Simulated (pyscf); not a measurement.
This saddle point was located with ωB97X-D3(BJ)/def2-SVP in PySCF.

```xyz
9

B     -0.6127    -0.3128     0.5723
O      0.0282    -0.3634     1.6502
H     -1.5700    -1.1157     0.2604
C     -0.3831     0.8169    -0.7405
C     -1.4211    -0.0679    -1.0590
H     -0.6161     1.8107    -0.3523
H      0.6191     0.6457    -1.1390
H     -1.2533    -0.9328    -1.7090
H     -2.4711     0.2161    -0.9337
```
Charge 0, spin multiplicity 1.

Surface: singlet, charge 0. Lowest wavenumbers (cm⁻¹): 911i, 172, 431, 521, 704.

Q: What reaction is this the transition state of?

A: HB=O (SMILES B=O) + H₂C=CH₂ (SMILES C=C) ⇌ H₃C–CH₂–B=O (SMILES CCB=O), an addition of B–H across the C=C bond read from left to right: B–H broken and B–C, C–H formed. At CCSD(T)/def2-TZVPP + ΔMP2(QZVPP) it lies +49.6 kcal/mol from the left side and +86.7 kcal/mol from the right (each side as separated species at their lowest minima found). On the product side the descent stops with the methyl group still near eclipsed, which is no separate minimum, 2.5 kcal/mol over the lowest minimum found and 83.6 kcal/mol under the saddle at ωB97X-D3(BJ). At the saddle there is also a short B–C contact that neither side keeps. At ωB97X-D3(BJ) the barrier from the separated left side is 44.7 kcal/mol. One saddle was located; it need not be the lowest between these sides. The CCSD(T) − MP2 part came from the unnamed code, without density fitting, on the same reference.
